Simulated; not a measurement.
## Lattice constants (Å) in related cells

A. TiO2 (rutile, P4₂/mnm)
B. RuO2 (rutile, P4₂/mnm)

Plane-wave PAW calculations with the program, its PAW set soft_1. Each column's cells are at rest at that level. No structure search was made; lower ones may exist. No Hubbard U is applied. Distinct lengths of the conventional cell; for sheets those of the run's cell.

| cell | PBE | r2SCAN (own geometry) |
|---|---|---|
| A | 4.644, 2.964 | 4.597, 2.954 |
| B | 4.524, 3.120 | 4.482, 3.108 |

With PBE the first length of A exceeds that of B by 0.12 Å. With r2SCAN (own geometry) the first length of A exceeds that of B by 0.115 Å.
